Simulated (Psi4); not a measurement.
# SiNH5 (Si(NH2)H3): B3LYP/6-31G(d) (Cartesian functions)

Aim: the vertical singlet–triplet gap of SiNH5 (Si(NH2)H3) at B3LYP/6-31G* (Cartesian functions), from 2 runs. 

Program for the calculation: Psi4 1.11.

1 further run of the same task is left out (set aside as unsound or not needed).

### 1 Starting point

The species is SiNH5 (7 atoms), meant as a singlet with charge 0. As SMILES, `[H][Si]([H])([H])N`. The coordinates come from a GFN2-xTB relaxation.

Bond lengths: Si1–N2 1.723 Å, N2–H3 1.007 Å, N2–H4 1.007 Å, Si1–H5 1.460 Å, Si1–H6 1.461 Å, Si1–H7 1.472 Å. Angles: Si1–N2–H3 118.6°, Si1–N2–H4 118.6°, N2–Si1–H5 105.0°, N2–Si1–H6 105.1°, N2–Si1–H7 115.3°, H3–N2–H4 109.5°, H5–Si1–H6 113.3°, H5–Si1–H7 109.2°, H6–Si1–H7 109.1°.

### 2 A single-point energy at B3LYP/6-31G(d) (Cartesian functions)

job.inp reads:

```
memory 1.6 GB

molecule molecule1 {
  Si    -0.000690     0.002380    -0.682990
  N      0.090660     0.178690     1.028560
  H      0.707680    -0.428190     1.543790
  H     -0.763660     0.307400     1.545850
  H      1.387750    -0.009920    -1.135540
  H     -0.747920     1.169350    -1.146100
  H     -0.673820    -1.219710    -1.153570
  units angstrom
  symmetry c1
  no_reorient
  no_com
}

set globals {
  basis 6-31G*
  puream false
  e_convergence 1e-09
  d_convergence 1e-08
  scf_type pk
  dft_radial_points 99
  dft_spherical_points 590
}

e, wfn = energy("b3lyp", return_wfn=True)
print_variables()
```

Launch:

```sh
$ psi4 -n 1 job.inp job.out
```

job.out, cut to the lines that bear on the results:

```text
[...]
  Running in c1 symmetry.
[...]
  Nuclear repulsion =   65.167404687729132
[...]
  Multiplicity = 1
[...]
  Nalpha       = 13
  Nbeta        = 13
[...]
    Number of basis functions: 44
[...]
   @RKS iter   1:  -347.01683769012647   -1.91224e-01   1.68263e-02 DIIS/ADIIS
[...]
   @RKS iter  10:  -347.26002673814293   -8.52651e-13   5.32072e-09 DIIS
[...]
    Orbital Energies [Eh]
    ---------------------
    Doubly Occupied:
       1A    -66.124472     2A    -14.307464     3A     -5.276192
       4A     -3.635182     5A     -3.634351     6A     -3.633890
       7A     -0.843209     8A     -0.538013     9A     -0.485463
      10A     -0.393933    11A     -0.348287    12A     -0.342485
      13A     -0.248846
[...]
  @RKS Final Energy:  -347.26002673814293
   => Energetics <=
    Nuclear Repulsion Energy =             65.1674046877291318
    One-Electron Energy =                -608.0833916614909640
    Two-Electron Energy =                 219.6639544261560957
    DFT Exchange-Correlation Energy =     -24.0079941905371683
    Empirical Dispersion Energy =           0.0000000000000000
    VV10 Nonlocal Energy =                  0.0000000000000000
    Total Energy =                       -347.2600267381428694
[...]
 Multipole Moments:
 ------------------------------------------------------------------------------------
     Multipole            Electronic (a.u.)      Nuclear  (a.u.)        Total (a.u.)
 ------------------------------------------------------------------------------------
 L = 1.  Multiply by 2.5417464519 to convert [e a0] to [Debye]
 Dipole X            :         -1.1660814            1.0109846           -0.1550968
 Dipole Y            :         -2.3981599            2.0845191           -0.3136408
 Dipole Z            :          5.4828127           -5.1164524            0.3663603
 Magnitude           :                                                    0.5066018
[...]
```

It took 5.4 s on 1 thread of Intel Xeon 6975P-C (Granite Rapids), shared host; peak memory 0.71 GiB.

### 3 The triplet: energy and forces at UB3LYP/6-31G(d) (Cartesian functions)

h5nsi_ase.py reads:

```python
import numpy as np
from ase.calculators.psi4 import Psi4
from ase import Atoms

mol = Atoms(['Si', 'N', 'H', 'H', 'H', 'H', 'H'], positions=[
    [-0.000690, 0.002380, -0.682990],
    [0.090660, 0.178690, 1.028560],
    [0.707680, -0.428190, 1.543790],
    [-0.763660, 0.307400, 1.545850],
    [1.387750, -0.009920, -1.135540],
    [-0.747920, 1.169350, -1.146100],
    [-0.673820, -1.219710, -1.153570],
])
calc = Psi4(atoms=mol, method='b3lyp', basis='6-31G*', memory='1600MB', num_threads=1, charge=0, multiplicity=3, label='calc', reference='uks')
calc.psi4.set_options({'puream': False, 'e_convergence': 1e-09, 'd_convergence': 1e-08, 'scf_type': 'pk', 'dft_radial_points': 99, 'dft_spherical_points': 590, 'maxiter': 200})
mol.calc = calc

forces = mol.get_forces()
print(f'energy: {mol.get_potential_energy():.6f} eV')
print('forces / eV A^-1')
print(np.round(forces, 5))
```

Launch:

```sh
$ python h5nsi_ase.py
```

calc.dat, cut to the lines that bear on the results:

```text
[...]
  Running in c1 symmetry.
[...]
  Nuclear repulsion =   65.167404687729132
[...]
  Multiplicity = 3
[...]
  Nalpha       = 14
  Nbeta        = 12
[...]
    Number of basis functions: 44
[...]
   @UKS iter   1:  -346.82085212808158    4.76160e-03   1.48160e-02 ADIIS/DIIS
[...]
   @UKS iter  14:  -347.03877601793380   -1.13687e-12   4.35363e-09 DIIS
[...]
   @S^2 Observed:                2.005061398E+00
[...]
  @UKS Final Energy:  -347.03877601793380
   => Energetics <=
    Nuclear Repulsion Energy =             65.1674046877291318
    One-Electron Energy =                -606.7793399330678312
    Two-Electron Energy =                 218.4965985722907647
    DFT Exchange-Correlation Energy =     -23.9234393448858853
    Empirical Dispersion Energy =           0.0000000000000000
    VV10 Nonlocal Energy =                  0.0000000000000000
    Total Energy =                       -347.0387760179338557
[...]
 Multipole Moments:
 ------------------------------------------------------------------------------------
     Multipole            Electronic (a.u.)      Nuclear  (a.u.)        Total (a.u.)
 ------------------------------------------------------------------------------------
 L = 1.  Multiply by 2.5417464519 to convert [e a0] to [Debye]
 Dipole X            :          0.1700353           -0.2006834           -0.0306481
 Dipole Y            :          0.3560882           -0.4090653           -0.0529771
 Dipole Z            :          0.8315177            0.1639500            0.9954677
 Magnitude           :                                                    0.9973474
[...]
  -Total Gradient:
     Atom            X                  Y                   Z
    ------   -----------------  -----------------  -----------------
       1       -0.004103272205    -0.007599604224     0.072848794418
       2        0.003217359593     0.005719925181    -0.026579221881
       3       -0.035329233627     0.015545657408    -0.021296544959
       4        0.033022263267    -0.018695314088    -0.020716994719
       5       -0.008985218266     0.001936853117    -0.001156904949
       6        0.006612780966    -0.006378481315    -0.000673083632
       7        0.005565675590     0.009471548398    -0.002425960965
[...]
```

The script printed:

```text
energy: -9443.406100 eV
forces / eV A^-1
[[ 0.211    0.39079 -3.74604]
 [-0.16544 -0.29413  1.36676]
 [ 1.8167  -0.79939  1.09511]
 [-1.69807  0.96135  1.06531]
 [ 0.46204 -0.0996   0.05949]
 [-0.34004  0.32799  0.03461]
 [-0.2862  -0.48705  0.12475]]
```

Run time: 12 s. Hardware: 1 thread of Intel Xeon 6975P-C (Granite Rapids), shared host; peak memory 0.73 GiB.

### 4 Summary of results

At B3LYP/6-31G* (Cartesian functions):

```
                                        quantity          value
                           singlet: total energy  -347.26003 Eh
                          singlet: dipole moment         1.29 D
                            singlet: HOMO energy       -6.77 eV
                            singlet: LUMO energy        0.64 eV
                          singlet: HOMO–LUMO gap        7.41 eV
                           triplet: total energy  -347.03878 Eh
                          triplet: dipole moment         2.54 D
     triplet: HOMO energy (highest over α and β)       -1.55 eV
                                   triplet: ⟨S²⟩          2.005
               triplet: largest force on an atom     3.772 eV/Å
vertical energy of the triplet above the singlet       6.021 eV
```

**Reading.** At this shape the triplet lies 6.02 eV (139 kcal/mol) above the singlet.
